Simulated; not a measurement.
in.yaml

```yaml
crystal:
  periodic: [false, false, false]
  atoms:
    - {symbol: Si, position_ang: [0.000000, 0.000000, 0.000000]}
    - {symbol: Cl, position_ang: [0.000000, 0.000000, 7.038000]}
basis:
  gaussian: {orbitals: STO-3G}
magnetization: {spin_polarized: true, initial_magnetization: 1}
hamiltonian: {xc: {name: B3LYP}}
correlation: {method: ccsdt_q, electrons: outside_noble_gas}
```

```sh
$ dft run in.yaml --threads 1 --pin off --events-out ev --progress --plain --max-ram 2393MiB
```

Output:

```
252 factors; integrals over basis functions are off by at most 2.3e-8 eV
mean field evaluation 1: about -20162.2720 eV, gradient 3.7e0 eV
mean field evaluation 2: about -20162.2719 eV, gradient 3.7e0 eV
mean field evaluation 4: about -20044.8180 eV, gradient 8.6e0 eV
mean field evaluation 8: about -20162.2972 eV, gradient 2.1e0 eV
mean field evaluation 16: about -20165.7697 eV, gradient 3.3e-3 eV
mean field evaluation 32: about -20165.7697 eV, gradient 1.7e-2 eV
mean field evaluation 64: about -20165.7799 eV, gradient 1.1e-7 eV
mean field evaluation 96: about -20165.7737 eV, gradient 6.1e-6 eV
mean field evaluation 128: about -20165.7799 eV, gradient 1.1e-3 eV
mean field evaluation 160: about -20166.0737 eV, gradient 1.1e-1 eV
...
mean field -20166.08402060 eV, -741.0899186942 hartree, gradient 3.4e-11 eV, S^2 1.433908; 36 other end points of the search recorded, 0 dependent functions left out
10 core orbitals not correlated: weight in the atoms' cores, before any rotation towards them, 1.000 or more for the frozen orbitals, at most 0.000 for the correlated occupied ones
reference -20135.55221554 eV, -739.9678955536 hartree; 6, 5 occupied and 2, 3 virtual orbitals, 252 factors
second order -0.26849379 eV of doubles, -0.76066069 eV of singles
...
cycle 290  -1.43883863 eV  change   -9.6e-8 eV  update   2.1e-3
cycle 291  -1.43883869 eV  change   -5.9e-8 eV  update   2.7e-3
cycle 292  -1.43883867 eV  change    1.5e-8 eV  update   1.5e-3
cycle 293  -1.43883878 eV  change   -1.1e-7 eV  update   3.1e-4
cycle 294  -1.43883891 eV  change   -1.3e-7 eV  update   1.3e-2
cycle 295  -1.43883890 eV  change    1.4e-8 eV  update   4.5e-3
cycle 296  -1.43883891 eV  change   -1.2e-8 eV  update   5.7e-3
cycle 297  -1.43883889 eV  change    1.8e-8 eV  update   2.2e-3
cycle 298  -1.43883892 eV  change   -3.5e-8 eV  update   3.2e-3
cycle 299  -1.43883890 eV  change    2.1e-8 eV  update   3.2e-4
Error: not converged in 300 cycles: update norm 2.084e-3, energy change 6.339e-9 eV, smallest ratio of the change in the update to the step in singles and doubles: 4.0e-5
```

The run gave no result to rely on (not converged).

Ran on 1 thread of AMD EPYC 9R45, shared host: 15 s wall, 0.21 GiB peak host memory.
